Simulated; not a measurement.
Input:

Input:
```yaml
crystal:
  periodic: [false, false, false]
  atoms:
    - {symbol: C, position_ang: [1.10407447, -0.49164359, -0.01913425]}
    - {symbol: C, position_ang: [-0.05169320, 0.47559779, -0.01502791]}
    - {symbol: O, position_ang: [-1.24361514, -0.32502175, 0.02790373]}
    - {symbol: H, position_ang: [-1.96711211, 0.30682942, 0.02922801]}
    - {symbol: H, position_ang: [0.00660887, 1.09290981, 0.91117565]}
    - {symbol: H, position_ang: [-0.02350173, 1.08634697, -0.87216659]}
    - {symbol: H, position_ang: [1.09778493, -1.10372205, 0.88314712]}
    - {symbol: H, position_ang: [1.11222076, -1.11082040, -0.89805090]}
basis:
  gaussian:
    orbitals: def2-TZVP
hamiltonian:
  xc: b3lyp
  dispersion: d3bj
total_charge: -1
relax: {f_tol: 0.002, max_steps: 150}
```

Predict the final energy.

-154.44909 Eh (B3LYP-D3(BJ)/def2-TZVP). The basis has 123 functions.
